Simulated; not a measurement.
**Molecular dynamics of CH₇FSi**

input.yaml

```yaml
crystal:
  periodic: [false, false, false]
  atoms:
    - { symbol: Si, position_ang: [-0.211604, 0.127322, 0.025907] }
    - { symbol: C, position_ang: [-0.057192, 0.003465, 2.182621] }
    - { symbol: H, position_ang: [-0.747564, -0.097409, 3.053021] }
    - { symbol: H, position_ang: [0.618976, -0.867962, 2.21859] }
    - { symbol: H, position_ang: [0.493944, 0.94811, 2.330287] }
    - { symbol: H, position_ang: [1.302476, 0.229586, 0.063568] }
    - { symbol: H, position_ang: [-0.627635, 1.43718, -0.564263] }
    - { symbol: H, position_ang: [-0.448455, -1.142183, -0.72885] }
    - { symbol: F, position_ang: [-2.10933, -0.047342, 0.67926] }
    - { symbol: H, position_ang: [-1.202816, -0.038465, 1.563061] }
basis:
  gaussian: { orbitals: def2-SVPD }
hamiltonian:
  xc: pbe
  dispersion: d4
md:
  timestep: 0.5
  n_steps: 200
  ensemble: nve
  temperature: 300.0
  initial_velocities: maxwell_boltzmann
  seed: 2365
```

Command:

```bash
$ dft run input.yaml --threads 4 --pin off --max-ram 5120MiB --backend cpu --events-out ev --progress --plain --runs-dir out
```

It starts at the highest image of a converged band. Of that band: Neighbouring images differ by up to 1.4 eV, so the band resolves the path poorly. A vibrational analysis at the climbing image gives one clearly imaginary mode, 797i cm⁻¹: a first-order saddle point.

Output, in part (step lines, the closing report, with atoms numbered from 0):

```
md step     0: t =     0.00 fs  T =   300.0 K  F+E_penalty+E_count = -11730.78992783 eV  E_kin = 0.310224 eV  conserved = -11730.47970383 eV  (26 SCF iters)
md step     1: t =     0.50 fs  T =   296.9 K  F+E_penalty+E_count = -11730.78662759 eV  E_kin = 0.306967 eV  conserved = -11730.47966017 eV  (30 SCF iters)
md step     2: t =     1.00 fs  T =   288.0 K  F+E_penalty+E_count = -11730.77738270 eV  E_kin = 0.297831 eV  conserved = -11730.47955133 eV  (30 SCF iters)
md step     3: t =     1.50 fs  T =   275.1 K  F+E_penalty+E_count = -11730.76387699 eV  E_kin = 0.284469 eV  conserved = -11730.47940835 eV  (30 SCF iters)
md step     4: t =     2.00 fs  T =   260.2 K  F+E_penalty+E_count = -11730.74835693 eV  E_kin = 0.269092 eV  conserved = -11730.47926488 eV  (30 SCF iters)
md step     5: t =     2.50 fs  T =   245.6 K  F+E_penalty+E_count = -11730.73307729 eV  E_kin = 0.253924 eV  conserved = -11730.47915354 eV  (30 SCF iters)
md step     6: t =     3.00 fs  T =   232.8 K  F+E_penalty+E_count = -11730.71980215 eV  E_kin = 0.240710 eV  conserved = -11730.47909210 eV  (30 SCF iters)
md step     7: t =     3.50 fs  T =   222.8 K  F+E_penalty+E_count = -11730.70952216 eV  E_kin = 0.230441 eV  conserved = -11730.47908112 eV  (30 SCF iters)
[... lines left out ...]
Total energy: -11731.79781675 eV, -431.1356176673 hartree
Atom 0 at     0.747839     0.217291     0.049880 Å, force     0.156057     0.810809    -1.338861 eV/Å
Atom 1 at     0.899501     0.163878     1.894176 Å, force    -1.366675    -0.225960    -0.622859 eV/Å
Atom 2 at     0.069962     0.842004     2.191192 Å, force     0.075748    -0.385336     0.542688 eV/Å
Atom 3 at     0.660404    -0.908716     2.056061 Å, force     0.126996     0.261907     0.795111 eV/Å
Atom 4 at     1.836878     0.502788     2.300052 Å, force     0.791602     0.096622     0.397522 eV/Å
Atom 5 at     2.065028     0.022232    -0.636317 Å, force     0.088850    -0.415701    -0.098718 eV/Å
Atom 6 at     0.338086     1.563258    -0.507014 Å, force    -0.063460     0.031117     0.238915 eV/Å
Atom 7 at    -0.332757    -0.709936    -0.440009 Å, force     0.176175    -0.174914     0.085092 eV/Å
Atom 8 at    -4.166843    -0.273544     0.917763 Å, force     0.805921     1.318444    -0.589204 eV/Å
Atom 9 at    -4.601195    -0.997566     1.245324 Å, force    -0.791214    -1.316989     0.590314 eV/Å
Dipole moment:    -0.187652    -0.331549     0.334781 e Å
```

The steps, from the saved trajectory:

```csv
time (fs),T (K),potential energy less start (eV),conserved less start (meV/atom)
0.0,300,0.000,0.00
3.0,233,0.070,0.06
6.0,210,0.094,0.05
9.0,259,0.043,0.06
12.0,362,-0.064,0.00
15.0,457,-0.162,0.05
18.0,593,-0.303,0.02
21.0,754,-0.470,0.02
24.0,890,-0.610,0.08
27.0,1003,-0.728,-0.07
30.0,1015,-0.739,0.04
33.0,1070,-0.796,0.10
36.0,1186,-0.917,-0.08
39.0,1172,-0.902,-0.02
42.0,1086,-0.811,0.17
45.0,1167,-0.897,0.02
48.0,1319,-1.055,-0.10
51.0,1353,-1.088,0.09
54.0,1418,-1.155,0.03
57.0,1417,-1.156,-0.13
60.0,1325,-1.060,-0.06
63.0,1203,-0.933,0.12
66.0,1247,-0.980,-0.11
69.0,1294,-1.029,-0.15
72.0,1226,-0.956,0.10
75.0,1265,-0.998,0.00
78.0,1332,-1.068,-0.11
81.0,1345,-1.080,0.03
84.0,1348,-1.082,0.11
87.0,1319,-1.055,-0.06
90.0,1222,-0.953,0.00
93.0,1223,-0.953,0.11
96.0,1249,-0.981,0.04
99.0,1299,-1.034,-0.13
```

All steps were run. The conserved energy stayed within 0.18 meV per atom of its start (net change -0.079 meV per atom), so the integration is sound. The kinetic energy rose, since the run started high on the potential surface and went downhill. It ends in pieces (CH6Si + FH), so much of that is their flight and rotation, not heat. A run of 0.1 ps of so small a system gives no equilibrium averages. The orbitals stay closed-shell, which can raise the energy where a bond breaks towards radicals; this wasn't checked here.

Between its relaxed ends the band would form Si1–F9, C2–H10 and break Si1–C2, F9–H10. These pairs go: Si1–F9 2.01 → 5.01 Å, C2–H10 1.30 → 5.66 Å, Si1–C2 2.17 → 1.85 Å, F9–H10 1.27 → 0.91 Å. In the last frame they stand as before the step (other bonds may differ from the relaxed reactants and products). It ends as CH6Si + FH. Pairs count as bonded within 1.25 times the sum of covalent radii (0.12 Å more for H–H).

Last frame:

```xyz
10
Properties=species:S:1:pos:R:3
Si 0.748 0.217 0.050
C 0.899 0.164 1.894
H 0.070 0.842 2.191
H 0.660 -0.909 2.056
H 1.837 0.503 2.300
H 2.065 0.022 -0.636
H 0.338 1.563 -0.507
H -0.333 -0.710 -0.440
F -4.167 -0.274 0.918
H -4.601 -0.998 1.245
```

The run took 3.2 min on 4 threads of Arm Neoverse V1, with other jobs on the host, peak memory 0.15 GiB.
